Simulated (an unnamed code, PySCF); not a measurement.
Pair of molecules: HCl (SMILES Cl) (first 2 atoms) with H2S (SMILES S); geometry from B3LYP-D3(BJ)/def2-TZVP, rigid monomers moved along the line of their centres of mass till H2···S3 is 2.75 Å.
(charge 0, multiplicity 1):
```json
[
 {"atom": "Cl", "x (Å)": "-0.2347", "y (Å)": "0.3158", "z (Å)": "-0.7019"},
 {"atom": "H", "x (Å)": "-0.5117", "y (Å)": "0.4862", "z (Å)": "0.5567"},
 {"atom": "S", "x (Å)": "-0.9661", "y (Å)": "0.6388", "z (Å)": "3.2604"},
 {"atom": "H", "x (Å)": "0.3279", "y (Å)": "0.4043", "z (Å)": "3.5346"},
 {"atom": "H", "x (Å)": "-1.2806", "y (Å)": "-0.6657", "z (Å)": "3.3234"}
]
```

Quantity: the interaction energy.

Counterpoise-corrected where a basis set is named; no monomer relaxation.

Correlated levels freeze the cores. CBS(a, b) extrapolates the correlation energy as X⁻³ and adds the Hartree–Fock energy of set b.

The values were computed with the unnamed code; PySCF for the dispersion terms.

Costs are ratios of core time to PBE/def2-TZVPPD (roughly 3 s), for whole runs (searches for the state included, and forces where a run took them) on one shared machine, so rough; each difference counts from -13.1 kJ/mol (MP2/CBS(aug-cc-pV(T+d)Z, aug-cc-pV(Q+d)Z) + ΔCCSD(T)/aug-cc-pV(T+d)Z, a level with limits of its own).

| level | basis functions | cost |
|---|---|---|
| PBE/def2-TZVPPD | 153 | ×1 |
| PBE-D3(BJ)/def2-TZVPPD | 153 | ×1 |
| r2SCAN/def2-TZVPPD | 153 | ×1 |
| r2SCAN-D3(BJ)/def2-TZVPPD | 153 | ×1 |
| B3LYP/def2-TZVPPD | 153 | ×1 |
| B3LYP-D3(BJ)/def2-TZVPPD | 153 | ×1 |
| PBE0/def2-TZVPPD | 153 | ×2 |
| PBE0-D3(BJ)/def2-TZVPPD | 153 | ×2 |
| MP2/aug-cc-pV(Q+d)Z | 316 | ×2 |
| CCSD(T)/aug-cc-pV(D+d)Z | 91 | ×3 |
| wB97M-V/def2-TZVPPD | 153 | ×4 |
| CCSD(T)/aug-cc-pV(T+d)Z | 179 | ×20 |

Question: What does the step from CCSD(T)/aug-cc-pV(D+d)Z to CCSD(T)/aug-cc-pV(T+d)Z cost and buy?

Answer: 91 to 179 functions, cost ×7 (rough); the difference goes from 1.7 to 0.7 kJ/mol.

Each difference (kJ/mol): PBE/def2-TZVPPD -1.0; PBE-D3(BJ)/def2-TZVPPD -3.7; r2SCAN/def2-TZVPPD -0.5; r2SCAN-D3(BJ)/def2-TZVPPD -1.5; B3LYP/def2-TZVPPD 2.4; B3LYP-D3(BJ)/def2-TZVPPD -2.0; PBE0/def2-TZVPPD 0.1; PBE0-D3(BJ)/def2-TZVPPD -2.5; MP2/aug-cc-pV(Q+d)Z -0.9; CCSD(T)/aug-cc-pV(D+d)Z 1.7; wB97M-V/def2-TZVPPD 0.2; CCSD(T)/aug-cc-pV(T+d)Z 0.7.
